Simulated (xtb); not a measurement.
Computed with GFN2-xTB (xtb 6.7.1).

```
xtb start.xyz --ohess tight --gfn 2 --chrg 0 --uhf 0 --iterations 400

# start.xyz
3

O      0.003155     0.397803     0.000000
H     -0.765021    -0.192847     0.000000
H      0.761866    -0.204956     0.000000
```

Output:

```
[...]
 * total energy  :    -5.0702080 Eh     change       -0.2664535E-14 Eh
   gradient norm :     0.0189810 Eh/α   predicted     0.0000000E+00 (-100.00%)
.............................. CYCLE    2 ..............................
 * total energy  :    -5.0704583 Eh     change       -0.2502683E-03 Eh
   gradient norm :     0.0081676 Eh/α   predicted    -0.1708653E-03 ( -31.73%)
.............................. CYCLE    3 ..............................
 * total energy  :    -5.0705424 Eh     change       -0.8410215E-04 Eh
   gradient norm :     0.0009902 Eh/α   predicted    -0.7934543E-04 (  -5.66%)
.............................. CYCLE    4 ..............................
 * total energy  :    -5.0705443 Eh     change       -0.1975798E-05 Eh
   gradient norm :     0.0001963 Eh/α   predicted    -0.1640476E-05 ( -16.97%)
.............................. CYCLE    5 ..............................
 * total energy  :    -5.0705444 Eh     change       -0.1002216E-06 Eh
   gradient norm :     0.0000737 Eh/α   predicted    -0.7519560E-07 ( -24.97%)
   *** GEOMETRY OPTIMIZATION CONVERGED AFTER 5 ITERATIONS ***
  Final Singlepoint                |
           -------------------------------------------------

          ...................................................
          :                      SETUP                      :
          :.................................................:
          :  # basis functions                   6          :
          :  # atomic orbitals                   6          :
          :  # shells                            4          :
          :  # electrons                         8          :
          :  max. iterations                   400          :
          :  Hamiltonian                  GFN2-xTB          :
          :  restarted?                      false          :
          :  GBSA solvation                  false          :
          :  PC potential                    false          :
          :  electronic temp.          300.0000000     K    :
          :  accuracy                    1.0000000          :
          :  -> integral cutoff          0.2500000E+02      :
          :  -> integral neglect         0.1000000E-07      :
          :  -> SCF convergence          0.1000000E-05 Eh   :
          :  -> wf. convergence          0.1000000E-03 e    :
          :  Broyden damping             0.4000000          :
          :  net charge                          0          :
          :  unpaired electrons                  0          :
          ...................................................

 iter      E             dE          RMSdq      gap      omega  full diag
   1     -5.1048996 -0.510490E+01  0.183E-06   14.39       0.0  T
   2     -5.1048996  0.266454E-14  0.112E-06   14.39   51734.2  T
   3     -5.1048996  0.000000E+00  0.447E-08   14.39  100000.0  T

   *** convergence criteria satisfied after 3 iterations ***

         #    Occupation            Energy/Eh            Energy/eV
      -------------------------------------------------------------
         1        2.0000           -0.6800804             -18.5059
         2        2.0000           -0.5682979             -15.4642
         3        2.0000           -0.5108780             -13.9017
         4        2.0000           -0.4463863             -12.1468 (HOMO)
         5                          0.0823750               2.2415 (LUMO)
         6                          0.2513842               6.8405
      -------------------------------------------------------------
                  HL-Gap            0.5287613 Eh           14.3883 eV
             Fermi-level           -0.1820056 Eh           -4.9526 eV


         :::::::::::::::::::::::::::::::::::::::::::::::::::::
         ::                     SUMMARY                     ::
         :::::::::::::::::::::::::::::::::::::::::::::::::::::
         :: total energy              -5.070544444348 Eh    ::
         :: gradient norm              0.000073357481 Eh/a0 ::
         :: HOMO-LUMO gap             14.388328672093 eV    ::
         ::.................................................::
         :: SCC energy                -5.104899592140 Eh    ::
         :: -> isotropic ES            0.031458947213 Eh    ::
         :: -> anisotropic ES          0.000396427420 Eh    ::
         :: -> anisotropic XC         -0.000880907416 Eh    ::
         :: -> dispersion             -0.000141085842 Eh    ::
         :: repulsion energy           0.034355147792 Eh    ::
         :: add. restraining           0.000000000000 Eh    ::
         :: total charge               0.000000000000 e     ::
         :::::::::::::::::::::::::::::::::::::::::::::::::::::

           -------------------------------------------------
          |                Numerical Hessian                |
           -------------------------------------------------
step length          :   0.00500
SCC accuracy         :   0.30000
Hessian scale factor :   1.00000
frozen atoms in %    :   0.00000    0
RMS gradient         :   0.00007
estimated CPU  time      0.00 min
estimated wall time      0.00 min

writing file <hessian>.

 projected vibrational frequencies (cm⁻¹)
eigval :       -0.00    -0.00    -0.00    -0.00     0.00     0.00
eigval :     1539.66  3642.41  3650.55
           -------------------------------------------------
          |                Property Printout                |
           -------------------------------------------------

    * Orbital Energies and Occupations

         #    Occupation            Energy/Eh            Energy/eV
      -------------------------------------------------------------
         1        2.0000           -0.6800804             -18.5059
         2        2.0000           -0.5682979             -15.4642
         3        2.0000           -0.5108780             -13.9017
         4        2.0000           -0.4463863             -12.1468 (HOMO)
         5                          0.0823750               2.2415 (LUMO)
         6                          0.2513842               6.8405
      -------------------------------------------------------------
                  HL-Gap            0.5287613 Eh           14.3883 eV
             Fermi-level           -0.1820056 Eh           -4.9526 eV

     #   Z          covCN         q      C6AA      α(0)
     1   8 O        1.611    -0.565    24.357     6.661
     2   1 H        0.805     0.282     0.776     1.384
     3   1 H        0.805     0.282     0.776     1.384

 Mol. C6AA /au·bohr⁶  :         44.535190
 Mol. C8AA /au·bohr⁸  :        795.733971
 Mol. α(0) /au        :          9.429121

Wiberg/Mayer (AO) data.
largest (>0.10) Wiberg bond orders for each atom

 ---------------------------------------------------------------------------
     #   Z sym  total        # sym  WBO       # sym  WBO       # sym  WBO
 ---------------------------------------------------------------------------
     1   8 O    1.840 --     2 H    0.920     3 H    0.920
     2   1 H    0.920 --     1 O    0.920
     3   1 H    0.920 --     1 O    0.920
 ---------------------------------------------------------------------------

Topologies differ in total number of bonds
Writing topology from bond orders to xtbtopo.mol

molecular dipole:
                 x           y           z       tot (Debye)
 q only:       -0.005      -0.607       0.000
   full:       -0.007      -0.872       0.000       2.217
molecular quadrupole (traceless):
                xx          xy          yy          xz          yz          zz
 q only:        1.311      -0.017      -0.819      -0.000       0.000      -0.492
  q+dip:        1.747      -0.023      -1.176      -0.000       0.000      -0.572
   full:        1.951      -0.024      -1.121      -0.000       0.000      -0.830

           -------------------------------------------------
          |                Geometry Summary                 |
           -------------------------------------------------

      molecular mass/u    :       18.0152864
   center of mass at/Å    :        0.0025055       0.3157158      -0.0000006
  moments of inertia/u·Å² :        0.5798617E+00   0.1202028E+01   0.1781890E+01
rotational constants/cm⁻¹ :        0.2907182E+02   0.1402432E+02   0.9460536E+01

 * 2 selected distances

     #   Z          #   Z                                           value/Å
Molecule has the following symmetry elements: (C2) 2*(sigma)
It seems to be the C2v point group
     1   8 O        2   1 H                                       0.9592542 (max)
     1   8 O        3   1 H                                       0.9592542 (min)

 * 1 distinct bonds (by element types)

   Z      Z             #   av. dist./Å        max./Å        min./Å
   1 H    8 O           2     0.9592542     0.9592542     0.9592542

           -------------------------------------------------
          |               Frequency Printout                |
           -------------------------------------------------
 projected vibrational frequencies (cm⁻¹)
eigval :       -0.00    -0.00    -0.00    -0.00     0.00     0.00
eigval :     1539.66  3642.41  3650.55
 reduced masses (amu)
   1:  1.01   2:  8.85   3: 10.72   4: 16.00   5:  5.49   6:  6.14   7:  2.15   8:  1.55
   9:  2.14
 IR intensities (km·mol⁻¹)
   1:159.09   2: 59.94   3: 51.42   4: 40.08   5: 92.94   6: 71.36   7:133.22   8:  6.76
   9: 16.62
 Raman intensities (Ä⁴*amu⁻¹)
   1:  0.00   2:  0.00   3:  0.00   4:  0.00   5:  0.00   6:  0.00   7:  0.00   8:  0.00
   9:  0.00
 output can be read by thermo (or use thermo option).
 writing <g98.out> molden fake output.
 recommended (thermochemical) frequency scaling factor: 1.0
           -------------------------------------------------
          |             Thermodynamic Functions             |
           -------------------------------------------------

c2v symmetry found (for desy threshold:  0.10E+00) used in thermo

          ...................................................
          :                      SETUP                      :
          :.................................................:
          :  # frequencies                           3      :
          :  # imaginary freq.                       0      :
          :  linear?                             false      :
          :  only rotor calc.                    false      :
          :  symmetry                              c2v      :
          :  rotational number                       2      :
          :  scaling factor                  1.0000000      :
          :  rotor cutoff                   50.0000000 cm⁻¹ :
          :  imag. cutoff                  -20.0000000 cm⁻¹ :
          :.................................................:

    mode    ω/cm⁻¹     T·S(HO)/kcal·mol⁻¹    T·S(FR)/kcal·mol⁻¹   T·S(vib)
   ------------------------------------------------------------------------
   ------------------------------------------------------------------------

   temp. (K)  partition function   enthalpy   heat capacity  entropy
                                   cal/mol     cal/K/mol   cal/K/mol   J/K/mol
 298.15  VIB   1.00                    2.614      0.065      0.010
         ROT   42.6                  888.752      2.981     10.435
         INT   42.6                  891.366      3.046     10.445
         TR   0.740E+26             1481.254      4.968     34.593
         TOT                        2372.6199     8.0142    45.0386   188.4414

       T/K    H(0)-H(T)+PV         H(T)/Eh          T*S/Eh         G(T)/Eh
   ------------------------------------------------------------------------
    298.15    0.378101E-02    0.239032E-01    0.213993E-01    0.250391E-02
   ------------------------------------------------------------------------

         :::::::::::::::::::::::::::::::::::::::::::::::::::::
         ::                  THERMODYNAMIC                  ::
         :::::::::::::::::::::::::::::::::::::::::::::::::::::
         :: total free energy          -5.068040532389 Eh   ::
         ::.................................................::
         :: total energy               -5.070544444348 Eh   ::
         :: zero point energy           0.020122185544 Eh   ::
         :: G(RRHO) w/o ZPVE           -0.017618273585 Eh   ::
         :: G(RRHO) contrib.            0.002503911959 Eh   ::
         :::::::::::::::::::::::::::::::::::::::::::::::::::::

optimized geometry written to: xtbopt.xyz

           -------------------------------------------------
          | TOTAL ENERGY               -5.070544444348 Eh   |
          | TOTAL ENTHALPY             -5.046641248348 Eh   |
          | TOTAL FREE ENERGY          -5.068040532389 Eh   |
          | GRADIENT NORM               0.000073357439 Eh/α |
          | HOMO-LUMO GAP              14.388328663241 eV   |
           -------------------------------------------------

------------------------------------------------------------------------
```

Cost: very roughly 0.07 core-seconds.
